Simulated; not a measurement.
Voigt–Reuss–Hill shear modulus of B₁₂P₂ (R-3m, No. 166; cell taken from a computed entry) at several levels of theory

No measured value is used here.

```tsv
level (code)	value (GPa)	cell (Å³/atom)
LDA	196	8.47
PBEsol	[?]	8.66
r²SCAN	203	8.72
HSE06	205	8.66
```

### Question
Complete the blanks.

### Answer

- PBEsol, value (GPa): 190

LDA, PBEsol, r²SCAN, HSE06: the relaxation could not lower the start's symmetry, so the cell can be a saddle point above a distorted one. Each level is taken at its own relaxed cell. Cutoffs and k meshes differ between the levels. The program's density-functional and Hartree–Fock values are scalar-relativistic unless marked +SOC, with PAW data made under PBE.
